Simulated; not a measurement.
Input (wB97X-V/def2-TZVPD):

Input:
```yaml
crystal:
  periodic: [false, false, false]
  atoms:
    - {symbol: C, position_ang: [0.00000000, 0.00000000, 0.00000000]}
    - {symbol: H, position_ang: [-0.91735784, -0.13145752, -0.63016769]}
    - {symbol: H, position_ang: [0.19015165, 1.06908770, -0.27718520]}
    - {symbol: H, position_ang: [-0.34859334, -0.62708691, 0.86091956]}
    - {symbol: H, position_ang: [1.07579953, -0.31054327, 0.04643333]}
basis:
  gaussian:
    orbitals: def2-TZVPD
hamiltonian:
  xc: {name: wB97X-V}
total_charge: 1
magnetization: {spin_polarized: true, initial_magnetization: 1}
output: {forces: true}
```

End of the output:

```
WARN dft: RAYON_NUM_THREADS=1 ignored (pool sized by the plan → 1); use --threads N
Functional definition: wB97X-V
integrals: 0.02 GiB planned
378 factors; their error is unknown
integrals: 0.05 GiB planned
191 factors; integrals over basis functions are off by at most 2.0e-6 eV
mean field: 0.24 GiB planned
mean field evaluation 1: about -1086.7852 eV, gradient 2.7e1 eV
mean field evaluation 2: about -1088.9257 eV, gradient 1.4e1 eV
mean field evaluation 4: about -1089.7845 eV, gradient 1.3e-1 eV
mean field evaluation 8: about -1089.7737 eV, gradient 2.8e-2 eV
mean field -1089.77365723 eV, -40.0484432281 hartree, gradient 2.5e-5 eV, S^2 0.751865; 0 other end points of the search recorded, 0 dependent functions left out
the calculation of the forces begins
reference -1089.77365653 eV, -40.0484432025 hartree; 5, 4 occupied and 68, 69 virtual orbitals, 378 factors
Total energy: -1089.77365653 eV, -40.0484432025 hartree
Atom 0 at     0.000000     0.000000     0.000000 Å, force     0.000000    -0.000000    -0.000000 eV/Å
Atom 1 at    -0.917358    -0.131458    -0.630168 Å, force    -0.017429    -0.003580    -0.013586 eV/Å
Atom 2 at     0.190152     1.069088    -0.277185 Å, force     0.003320     0.021772    -0.004017 eV/Å
Atom 3 at    -0.348593    -0.627087     0.860920 Å, force    -0.007132    -0.011136     0.018063 eV/Å
Atom 4 at     1.075800    -0.310543     0.046433 Å, force     0.021241    -0.007055    -0.000459 eV/Å
Dipole moment:     0.000000    -0.000000    -0.000000 e Å
```
